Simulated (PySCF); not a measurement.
# One shape, several levels: singlet CHCl

Aim: a comparison of 6 runs (M06-2X/STO-3G, PBE0/STO-3G, r2SCAN/STO-3G, CCSDT(Q)/STO-3G, CCSDTQ/STO-3G, NEVPT2(2,2)/STO-3G) of singlet CHCl. The job is set up through a Python script.

The results are computed with PySCF 2.14.0.

11 further runs of the same task are left out: 1 that didn't finish, 10 set aside as unsound or not needed.

### Step 1. The structure to begin with

The species is CHCl (3 atoms), meant as a singlet with charge 0. SMILES of the parent species: `[CH]Cl`. Geometry: relaxed at GFN2-xTB. That shape belongs to the parent species and isn't relaxed for this state.

Bond lengths: C1–Cl2 1.629 Å, C1–H3 1.069 Å. Angles: Cl2–C1–H3 126.4°.

### Step 2. The energy at M06-2X/STO-3G (run 1)

job.py

```python
from pyscf import gto, dft

molecule = gto.M(
    atom=[
    ('C', (-0.219390, -0.345910, -0.155120)),
    ('Cl', (1.166020, -0.020350, 0.636770)),
    ('H', (-0.946630, 0.366260, -0.481650)),
],
    charge=0,
    spin=0,
    max_memory=1860,
    basis='sto-3g',
    verbose=3,
)

ks = dft.RKS(molecule)
ks.xc = 'm06-2x'
ks.grids.level = 5
ks.conv_tol = 1e-10
ks.kernel()
if not ks.converged:
    ks = ks.newton().run(ks.mo_coeff, ks.mo_occ)

e_tot = ks.e_tot
print('E(%s) = %.9f' % ('M06-2X', e_tot))
```

The run is started by

```
$ OMP_NUM_THREADS=1 python job.py
```

What it wrote:

```text
converged SCF energy = -493.221289757534
E(M06-2X) = -493.221289758
```

Run time: 1.6 s. Hardware: 1 thread of Arm Neoverse V2, shared host; peak memory 0.17 GiB.

### Step 3. A single-point energy at PBE0/STO-3G (run 2)

calc.py

```python
from pyscf import gto, dft

mol = gto.M(
    atom='''
C     -0.414587    -0.653675    -0.293134
Cl     2.203458    -0.038456     1.203321
H     -1.788871     0.692131    -0.910187
''',
    unit='bohr',
    verbose=3,
    max_memory=1860,
    basis='sto-3g',
)

myscf = dft.RKS(mol)
myscf.xc = 'pbe0'
myscf.grids.level = 5
myscf.conv_tol = 1e-10
myscf.kernel()
if not myscf.converged:
    myscf = myscf.newton().run(myscf.mo_coeff, myscf.mo_occ)

e_final = myscf.e_tot
print('Final energy', e_final)
```

The run is started by

```
$ OMP_NUM_THREADS=1 python calc.py
```

What it wrote:

```text
converged SCF energy = -493.024568383908
Final energy -493.02456838390765
```

It took 1.3 s on 1 thread of Arm Neoverse V2, shared host; peak memory 0.17 GiB.

Runs 3 to 5 aren't shown in full; the table further down has their settings and results.

### Step 4. The energy at NEVPT2(2,2)/STO-3G (run 6)

job.py

```python
import numpy
from pyscf import gto, scf, mp, mcscf, mrpt

mol = gto.Mole()
mol.atom = [
    ('C', (-0.219390, -0.345910, -0.155120)),
    ('Cl', (1.166020, -0.020350, 0.636770)),
    ('H', (-0.946630, 0.366260, -0.481650)),
]
mol.max_memory = 1860
mol.charge = 0
mol.verbose = 3
mol.spin = 0
mol.basis = 'sto-3g'
mol.build()

calc0 = mol.RHF()
calc0.conv_tol = 1e-10
calc0.kernel()
if not calc0.converged:
    calc0 = calc0.newton().run(calc0.mo_coeff, calc0.mo_occ)

pt = mp.MP2(scf.addons.convert_to_uhf(calc0)).run()
noons, natorbs = mcscf.addons.make_natural_orbitals(pt)
print('natural occupations', numpy.round(noons[:40], 4))
cas = mcscf.CASSCF(calc0, 2, 2)
cas.fix_spin_(ss=0.0)
cas.natorb = True
cas.kernel(natorbs)
e_pt2 = mrpt.NEVPT(cas).kernel()
energy = cas.e_tot + e_pt2
print(f'total energy: {energy:.8f} hartree')
```

The run is started by

```
$ OMP_NUM_THREADS=1 python job.py
```

What it wrote:

```text
converged SCF energy = -492.364666712196
E(UMP2) = -492.409686896255  E_corr = -0.0450201840592193
E(SCS-UMP2) = -492.413820624663  E_corr = -0.0491539124665253
natural occupations [2.     2.     2.     2.     2.     2.     1.9995 1.9993 1.9909 1.9904
 1.9884 1.9856 0.0189 0.017  0.01  ]
CASSCF energy = -492.382351392033
CASCI E = -492.382351392033  E(CI) = -1.35609569272043  S^2 = 0.0000000
Sr    (-1)',   E = -0.00000000000012
Si    (+1)',   E = 0.00000000005430
Sijrs (0)  ,   E = -0.02067935210088
Sijr  (+1) ,   E = -0.00897628898108
Srsi  (-1) ,   E = -0.00182520601416
Srs   (-2) ,   E = -0.00118309307442
Sij   (+2) ,   E = -0.00228863177577
Sir   (0)' ,   E = -0.00087353385558
Nevpt2 Energy = -0.035826105747698
total energy: -492.41817750 hartree
```

It took 0.78 s on 1 thread of Arm Neoverse V2, shared host; peak memory 0.12 GiB.

### Step 5. The series

```csv
run,level,integration grid,frozen core orbitals,energy (Eh),dipole moment (D) of the reference,HOMO energy (eV),LUMO energy (eV),wall time
1,M06-2X/STO-3G,5,–,-493.221290,1.69,-4.68,1.14,1.6 s
2,PBE0/STO-3G,5,–,-493.024568,1.69,-3.09,-0.17,1.3 s
3,r2SCAN/STO-3G,5,–,-493.172954,1.67,-1.70,-1.16,1.8 s
4,CCSDT(Q)/STO-3G,–,6,-492.433854,1.75,-7.55,5.46,0.86 s
5,CCSDTQ/STO-3G,–,6,-492.433875,1.75,-7.55,5.46,2 s
6,"NEVPT2(2,2)/STO-3G",–,–,-492.418177,1.75,-7.55,5.46,0.78 s
```

### Step 6. What came out

```
                                    quantity          value
                         run 6: total energy  -492.41818 Eh
 run 6: dipole moment (Hartree–Fock density)         1.75 D
  run 6: HOMO energy (Hartree–Fock orbitals)       -7.55 eV
  run 6: LUMO energy (Hartree–Fock orbitals)        5.46 eV
run 6: HOMO–LUMO gap (Hartree–Fock orbitals)       13.00 eV
```

In words: Over runs 1, 2, 3 the dipole moment (its size) runs from 1.67 D (r2SCAN/STO-3G) to 1.69 D (PBE0/STO-3G). Over runs 1, 2, 3 the HOMO–LUMO gap runs from 0.54 eV (r2SCAN/STO-3G) to 5.83 eV (M06-2X/STO-3G). Totals of different functionals can't be ranked against each other. In runs 1, 2, 3, 4, 5, 6 the basis is minimal, so the values are rough. All runs together took 8.3 s, the longest 2 s.
